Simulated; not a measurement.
Species: C$_{2}$H$_{3}$F, charge 0, singlet. C2H3F (fluoroethene, SMILES C=CF).
B3LYP-D3(BJ)/def2-TZVP minimum from the program:
```
C
C 1 1.3174
F 1 1.3475 2 122.16
H 2 1.0798 1 119.40 3 180.00
H 2 1.0810 4 119.01 1 180.00
H 1 1.0823 2 126.09 4 0.00
```
Charge 0, spin multiplicity 1.

Quantity: enthalpy of formation at 298 K (by atomisation, with harmonic B3LYP-D3(BJ) thermal terms and the atoms' measured values of the G2/97 table; no spin-orbit terms), in kJ/mol. UHF or UKS for unpaired electrons; spin-orbit terms are left out. Cores are frozen in correlated methods. Rows without X2C or -DK are non-relativistic. CBS(X,Y): correlation extrapolated as X^-3, Hartree-Fock from the larger set (Q,5: extrapolated as (X+1)exp(-9√X)). A bracket is a step between two methods taken in the basis named. Functionals run without relativity, which enters their misses. Double hybrids freeze cores in their MP2 part. 'core' is core correlation in cc-pwCVTZ, 'X2C' scalar relativity in cc-pVTZ-DK, both at CCSD(T). For partners of very few electrons the exact lower level stands in for a higher one.

Measured: -34.1 kcal/mol, -142.5 kJ/mol (Active Thermochemical Tables 1.112 (ions: stationary electron), as tabulated in the package chemicals); atomic spin-orbit terms, which the calculations lack, would raise the computed values.

```json
[
 {"level": "HF/cc-pVTZ", "program": "unnamed code", "enthalpy of formation at 298 K (kJ/mol)": "507.8", "error against that value": "650.3"},
 {"level": "PBE/def2-TZVPD", "program": "unnamed code", "enthalpy of formation at 298 K (kJ/mol)": "-210.7", "error against that value": "-68.2"},
 {"level": "wB97X-V/def2-TZVPD", "program": "unnamed code", "enthalpy of formation at 298 K (kJ/mol)": "-137.4", "error against that value": "5.1"},
 {"level": "B2PLYP/def2-TZVPD", "program": "unnamed code", "enthalpy of formation at 298 K (kJ/mol)": "-119.0", "error against that value": "23.5"},
 {"level": "CCSD/cc-pVTZ", "program": "unnamed code", "enthalpy of formation at 298 K (kJ/mol)": "-40.8", "error against that value": "101.7"},
 {"level": "CCSD(T)/cc-pVDZ", "program": "unnamed code", "enthalpy of formation at 298 K (kJ/mol)": "46.5", "error against that value": "189.0"},
 {"level": "CCSD(T)/CBS(cc-pVQZ,cc-pV5Z)", "program": "unnamed code", "enthalpy of formation at 298 K (kJ/mol)": "-135.8", "error against that value": "6.7"},
 {"level": "CCSDT(Q)/cc-pVDZ", "program": "unnamed code", "enthalpy of formation at 298 K (kJ/mol)": "44.0", "error against that value": "186.5"},
 {"level": "CCSD(T)/CBS(cc-pVQZ,cc-pV5Z) + [CCSDT(Q) - CCSD(T)]/cc-pVDZ + core + X2C", "program": "unnamed code", "enthalpy of formation at 298 K (kJ/mol)": "-146.1", "error against that value": "-3.6"}
]
```
